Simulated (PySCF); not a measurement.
Frontier orbitals and the lowest excitations

Species: cyclobutanecarbaldehyde, C5H8O.
Geometry (PBE0-D3(BJ)/def2-SVP, Å), atoms numbered from 1 in this order:
```xyz
14
C5H8O angstrom
O     -2.0727    1.2357    1.0208
C     -1.8698    0.2185    0.4128
C     -0.6374   -0.0661   -0.3888
C      0.3594   -1.0628    0.2751
C      1.5027   -0.0800   -0.0507
C      0.4651    1.0029   -0.4069
H     -2.6112   -0.6246    0.4463
H     -0.9406   -0.4149   -1.3904
H      0.1829   -1.1703    1.3566
H      0.4160   -2.0678   -0.1669
H      2.0967   -0.4026   -0.9186
H      2.1957    0.1503    0.7716
H      0.6105    1.5417   -1.3539
H      0.3026    1.7400    0.3929
```

The calculation used PySCF, TDDFT PBE0/def2-SVPD, vertical, gas phase, core orbitals frozen in the response.

Frontier orbitals with the atoms that hold most of them (Löwdin shares over 4%, at most four atoms; ? is withheld):

```tsv
orbital	ε (eV)	atoms
LUMO+2	1.07	C5 14%, H12 14%, H8 10%, H7 9%
LUMO+1	0.70	H8 13%, C5 11%, C3 11%, C4 10%
LUMO	-0.77	C2 40%, O1 34%, C3 7%, H7 6%
HOMO	-7.39	?
HOMO-1	-9.01	?
HOMO-2	-9.05	C6 20%, C4 16%, C3 15%, C5 15%
HOMO-3	-9.48	C5 24%, C6 15%, O1 12%, H11 12%
```

Task: Give the leading atoms of the HOMO.

Result: O1 (bonded to C) 55%; C2 (bonded to C, O and H) 16%; C3 (bonded to 3 C and H) 11%; H7 (bonded to C) 9%. By element: oxygen 55%, carbon 27% or more, hydrogen 9% or more.

Task: Give the leading atoms of the HOMO-1.

Result: C6 (bonded to 2 C and 2 H) 18%; C4 (bonded to 2 C and 2 H) 18%; C5 (bonded to 2 C and 2 H) 16%; C3 (bonded to 3 C and H) 15%.

Task: The HOMO–LUMO gap is 6.62 eV. Where does the response calculation put the lowest singlet, and from which orbitals?

Result: S1 is at 4.30 eV (f = 0.0003), 2.33 eV below the gap, made of HOMO→LUMO (98%). 

Task: One configuration dominates each of S1, S2, S3 and S4. Which, and how do the shares of the two leading atoms of either orbital change from the occupied to the empty one?

Result: 
- S1 (4.30 eV, f 0.0003), HOMO→LUMO (98%): O1 55% → 34%, C2 16% → 40%; low, almost dark, from the terminal oxygen into the C=O bond, the pattern of n→π*
- S2 (6.92 eV, f 0.0012), HOMO-2→LUMO (91%): C6 20% → at most 7%, C4 16% → at most 7%, C2 at most 15% → 40%, O1 at most 15% → 34%
- S3 (6.99 eV, f 0.014), HOMO→LUMO+1 (76%): O1 55% → at most 11%, C2 16% → at most 11%, H8 at most 10% → 13%, C5 at most 10% → 11%
- S4 (7.12 eV, f 0.045), HOMO-1→LUMO (78%): C6 18% → at most 7%, C4 18% → at most 7%, C2 at most 16% → 40%, O1 at most 16% → 34%

One conformer stands for the species.

Time and hardware: the TDDFT PBE0/def2-SVPD run behind this (14 atoms in its input) took 53 s of wall time on one thread (processor not recorded).
